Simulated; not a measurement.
CaH₂ (Pnma, No. 62): properties by level of theory

```csv
level (code),cohesive energy (eV/atom),band gap (eV)
LDA,3.12,[?]
PBEsol,[?],2.86
r²SCAN,[?],[?]
HSE06,2.72,4.08
PBE0,2.73,4.80
```

### Question
Fill in the missing entries.

### Answer

- LDA, band gap (eV): 2.76
- PBEsol, cohesive energy (eV/atom): 2.87
- r²SCAN, cohesive energy (eV/atom): 2.92
- r²SCAN, band gap (eV): 3.53

Computed values are for a static lattice.  Band gaps are at the measured cell (12.25 Å³/atom). Cutoffs and k meshes differ between the levels. The program's density-functional and Hartree–Fock values are scalar-relativistic unless marked +SOC, with PAW data made under PBE.

The program's density-functional and Hartree–Fock values are scalar-relativistic unless marked +SOC, with PAW data made under PBE.

Cohesive energies are at each level's own relaxed cell (LDA 10.95, PBEsol 11.41, r²SCAN 11.79, HSE06 11.85, PBE0 11.85 Å³/atom).

Static lattice: no zero-point or thermal effects.
